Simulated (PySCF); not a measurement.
Species: C₅H₈N (doublet state).
Structure used (PBE0-D3(BJ)/def2-SVP), in Å, numbered top down from 1:
```
atom  x, y, z in Å
C1    -0.6656   -1.4112    0.2514
C2     0.1049   -0.2767   -0.3242
C3     1.5744   -0.1907   -0.1124
C4    -0.6401    0.9909   -0.6420
C5    -0.9079    1.7791    0.5653
N6    -1.0898    2.3561    1.5526
H7    -0.8898   -1.2468    1.3259
H8    -1.6354   -1.5481   -0.2536
H9    -0.1040   -2.3557    0.1847
H10    1.8180    0.1898    0.9015
H11    2.0552    0.4939   -0.8293
H12    2.0527   -1.1785   -0.2021
H13   -1.6082    0.7721   -1.1238
H14   -0.0658    1.6248   -1.3383
```

The hyperfine couplings belong to this conformer and change with its torsions.

Identity: `C(#N)C[C](C)C` [radical].

Theory: PySCF, UKS B3LYP, IGLO-III on C N, pcH-1 on H, non-relativistic, mean-field spin-orbit, GIAO. The structure is a single PBE0-D3(BJ)/def2-SVP conformer in the gas phase; no vibrational or solvent corrections. The SCF solution wasn't tested for stability.

Q: The isotropic 13C couplings, averaged over equivalent nuclei, are +131.3, +87.4, -27.3, -19.1 MHz. Assign them to C1/C3; C2; C4; C5.

A: 
| site | a_iso (MHz) | ρ(0) (bohr⁻³) | position | distance from C2 (Å) | spin population | largest \|T\| (MHz) |
| --- | --- | --- | --- | --- | --- | --- |
| C1/C3 | -27.3 | -0.0242 | 1 bond from C2 | 1.49 | -0.08 | 3.2 |
| C2 | +131.3 | +0.1168 | largest spin population | 0.00 | +0.96 | 155.0 |
| C4 | -19.1 | -0.0170 | 1 bond from C2 | 1.50 | -0.06 | 2.6 |
| C5 | +87.4 | +0.0777 | 2 bonds from C2 | 2.46 | +0.03 | 6.3 |

Q: Match the computed a_iso(1H) values +69.2, +29.9 MHz (means over equivalent nuclei) with the sites H7 (×6); H13/H14.

A: 
```
   site  a_iso (MHz)  ρ(0) (bohr⁻³)            position  distance from C2 (Å)  bound to  spin population there  largest |T| (MHz)
H7 (×6)        +69.2        +0.0155  β, 2 bonds from C2                  2.15     C1/C3                  -0.08                8.3
H13/H14        +29.9        +0.0067  β, 2 bonds from C2                  2.16        C4                  -0.06                9.3
```

ρ(0) is the spin density at the nucleus and T the dipolar tensor; entries for several nuclei are means. The Mulliken spin populations are largest on C2 (+0.96), C3 (-0.09), C1 (-0.08) and H10 (+0.07). C2 is the only atom above +0.15. The positive populations add up to 1.23 and the negative ones to -0.23, together 2S = 1. The angles at C2 add up to 356.0°, so it is nearly planar.

Class means assume fast exchange of nuclei equivalent by connectivity; if that motion is slow, each nucleus keeps its own coupling. The six 1H nuclei of mean +69.2 MHz run from 26.6 to 144.8 MHz in the frozen geometry.

The PySCF run behind this (14 atoms in its input) took 50 s (wall time) on one thread (processor not recorded).
